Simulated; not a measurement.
`CCC(F)CF` + H₂ → `CCCF` + fluoromethane at 500 K and 1 bar (hydrogenolysis of a C–C bond).

Isolated molecules relaxed with PBE0-D4/def2-TZVP; ΔE leaves out vibrations. CBS: MP2 limit from def2 TZ/QZ plus the TZ coupled-cluster correction, frozen cores. This one scheme is used for every species. Each species was taken in one conformer, which may not be the lowest.

| species | CCSD(T)/CBS energy (Eh) | H − E (kJ/mol) | S (J/(mol·K)) |
| --- | --- | --- | --- |
| `CCC(F)CF` | -356.60745 | 357.1 | 413.1 |
| H₂ | -1.17544 | 41.0 | 145.5 |
| `CCCF` | -218.16231 | 289.4 | 344.1 |
| `CF` | -139.63461 | 122.2 | 244.8 |

H − E and S are ideal-gas, rigid-rotor, harmonic terms from PBE0-D4/def2-TZVP, for one conformer and one mirror image of each species. For small species the MP2-based limit differs from directly extrapolated CCSD(T) by up to some mEh (0.8 for H₂); such offsets cancel only in part. 1 Eh = 2625.50 kJ/mol, R = 8.31446 J/(mol·K).

Problem. By hand: ΔE, ΔH, ΔS and ΔG.

Solution. ΔE = (-218.16231) + (-139.63461) − (-356.60745) − (-1.17544) = -0.01403 Eh = -36.8 kJ/mol. Δ(H − E) = 289.4 + 122.2 − 357.1 − 41.0 = 13.5, so ΔH = -23.3 kJ/mol. ΔS = 344.1 + 244.8 − 413.1 − 145.5 = 30.3 J/(mol·K). ΔG = -23.3 − 500 × (30.3)/1000 = -38.5 kJ/mol.

Problem. By hand: the equilibrium constant, and the temperature at which ΔG would vanish if ΔH and ΔS stayed fixed.

Solution. log₁₀ K = −ΔG/(RT ln 10) = 4.0. ΔH and −TΔS have one sign here, so there is no such temperature.

TΔS isn't small against ΔH here. A doubt of 5 kJ/mol in ΔE shifts log₁₀ K by 0.5 here. Other conformers and mirror images would add mixing entropy, several J/(mol·K) or more a flexible species. These are equilibria of isolated gas molecules and say nothing of rates. Largest T1 diagnostic: 0.010 (customary marks: 0.02 for closed shells, 0.045 for open ones).

Wall-clock times of runs on species here (2 to 14 atoms): PBE0-D4/def2-TZVP relaxation (4 runs), 0.15 to 14 s each; PBE0-D4/def2-TZVP vibrational analysis (4 runs), 0.15 s to 2.4 min each. They ran on 2 to 4 threads of Intel Xeon 6975P-C or Intel Xeon Platinum 8175M (where recorded). Some hosts were shared, so the times are rough. The program was a development build.
